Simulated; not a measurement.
Pyrite RuS2, treated with dielectric-dependent PBE hybrid (plane waves, PAW).

Run with plane-wave cutoff 460 eV, 4×4×4 k mesh, Fermi–Dirac smearing 0.01 eV, no spin polarisation, exact-exchange fraction 0.061 as found, scalar-relativistic PAW data made under PBE.

Cell (measured lattice):

```cif
data_Ru4S8
_chemical_formula_sum 'Ru4 S8'
_space_group_name_H-M_alt 'P 1'
_space_group_IT_number 1
_cell_length_a 5.61000
_cell_length_b 5.61000
_cell_length_c 5.61000
_cell_angle_alpha 90.000
_cell_angle_beta 90.000
_cell_angle_gamma 90.000
loop_
_space_group_symop_operation_xyz
  'x, y, z'
loop_
_atom_site_label
_atom_site_type_symbol
_atom_site_fract_x
_atom_site_fract_y
_atom_site_fract_z
_atom_site_occupancy
Ru1 Ru 0.00000 0.50000 0.50000 1
Ru2 Ru 0.50000 0.00000 0.50000 1
Ru3 Ru 0.00000 0.00000 0.00000 1
Ru4 Ru 0.50000 0.50000 0.00000 1
S1 S 0.61378 0.88622 0.11378 1
S2 S 0.11378 0.61378 0.88622 1
S3 S 0.61378 0.61378 0.61378 1
S4 S 0.38622 0.38622 0.38622 1
S5 S 0.88622 0.11378 0.61378 1
S6 S 0.88622 0.38622 0.11378 1
S7 S 0.11378 0.88622 0.38622 1
S8 S 0.38622 0.11378 0.88622 1
```

Problem. Predict the band gap and smallest direct gap on the k points sampled.

Solution. 
* **band gap**: 0.89 eV
* **smallest direct gap on the k points sampled**: 1.22 eV

Note: cell and atoms aren't relaxed at this level (largest force component 0.13 eV/Å, pressure 2.3 GPa).

Spin–orbit coupling is not included.

Computing time: very roughly 10 core-minutes.
